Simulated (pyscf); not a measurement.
Rearrangement: cyclic C₄H₈O (SMILES C1CCOC1) → H₃C–CH₂–CH₂–CH=O

Gas phase, singlet surface, charge 0. Bonds broken: C3–O4, C5–H12. Bonds formed: C3–H12. Structures and frequencies: ωB97X-D3(BJ)/def2-SVP in PySCF.

Transition state (Å):

```xyz
13

C     -1.2092     0.7705     0.6912
C     -0.0117     0.1581     1.4326
C      0.5281    -1.0484     0.7556
O      0.0148     0.2145    -1.2356
C     -1.1496     0.0453    -0.6542
H     -1.0907     1.8574     0.5631
H     -2.1474     0.5791     1.2389
H     -0.2338    -0.0939     2.4848
H      0.8527     0.8550     1.4977
H      1.2755    -1.6082     1.3425
H      0.4989    -1.2457    -0.3185
H     -1.2107    -1.0786    -0.2196
H     -2.0455     0.0760    -1.3122
```

One imaginary mode, 824i cm⁻¹; descent along it reached the two sides named.

```json
[
 {"bond": "C3–O4", "change": "breaks", "reactant side (Å)": "1.410", "saddle": "2.413", "product side": "3.2"},
 {"bond": "C5–H12", "change": "breaks", "reactant side (Å)": "1.109", "saddle": "1.207", "product side": "3.6"},
 {"bond": "C3–H12", "change": "forms", "reactant side (Å)": "2.7", "saddle": "1.994", "product side": "1.103"}
]
```

Electronic energies relative to the reactant's lowest minimum found (kJ/mol):

```
level                   barrier  reaction energy  reverse barrier
----------------------  -------  ---------------  ---------------
ωB97X-D3(BJ)/def2-TZVP    437.8            -16.8            454.6
PBE/def2-TZVP             351.5            -21.4            372.9
r²SCAN/def2-TZVP          374.5            -20.1            394.6
B3LYP-D3(BJ)/def2-TZVP    387.3            -29.8            417.0
PBE0-D3(BJ)/def2-TZVP     407.8            -10.1            417.9
M06-2X/def2-TZVP          442.8            -13.0            455.8
ωB97M-D3(BJ)/def2-TZVP    424.2            -23.0            447.2
HF/def2-TZVP              507.1            -29.8            536.9
```

With ωB97M-D3(BJ)/def2-TZVP energies and thermal terms (ideal gas, 1 atm, RRHO with modes under 100 cm⁻¹ raised to 100, one conformer, R ln 2 for chiral ones without a mode under 150 cm⁻¹), in kJ/mol:

| T (K) | ΔH‡ | ΔG‡ | ΔH | ΔG |
|---|---|---|---|---|
| 298 | 402.8 | 401.0 | -30.4 | -37.6 |
| 600 | 404.2 | 398.4 | -27.1 | -46.5 |
| 900 | 404.6 | 395.4 | -25.8 | -56.6 |
| 1200 | 404.2 | 392.4 | -25.1 | -67.0 |

From the product side, •H₂C–CH=O + •H₂C–CH₃ lies, by one bond made or cut, 82.7 kJ/mol under this saddle at ωB97M-D3(BJ)/def2-TZVP. cyclic C₄H₈O (SMILES C1CCOC1) lies 48.5 kJ/mol over its isomer H₃C–CH₂–C(CH₃)=O (electronic energy, ωB97M-D3(BJ)/def2-TZVP). H₃C–CH₂–CH₂–CH=O lies 25.5 kJ/mol over its isomer H₃C–CH₂–C(CH₃)=O (electronic energy, ωB97M-D3(BJ)/def2-TZVP). One saddle was located; it need not be the lowest between these sides. The saddle's closed-shell solution is unstable to symmetry breaking, while those of the reactant and product are stable. A lower, spin-broken solution therefore exists at the saddle, and the closed-shell barriers above may be well too high; the reaction energies aren't touched by this.
